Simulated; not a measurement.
## A-type hexagonal La2O3: elastic constant C11 by level of theory

No measured value is used here.

```tsv
level (code)	value (GPa)	cell (Å³/atom)
LDA	233	15.54
PBE	196	16.64
PBEsol	___	15.96
r²SCAN	212	16.43
```

### Question
Complete the blanks.

### Answer

- PBEsol, value (GPa): 216

Each level is taken at its own relaxed cell. Cutoffs differ between the levels. The program's density-functional and Hartree–Fock values are scalar-relativistic unless marked +SOC, with PAW data made under PBE.
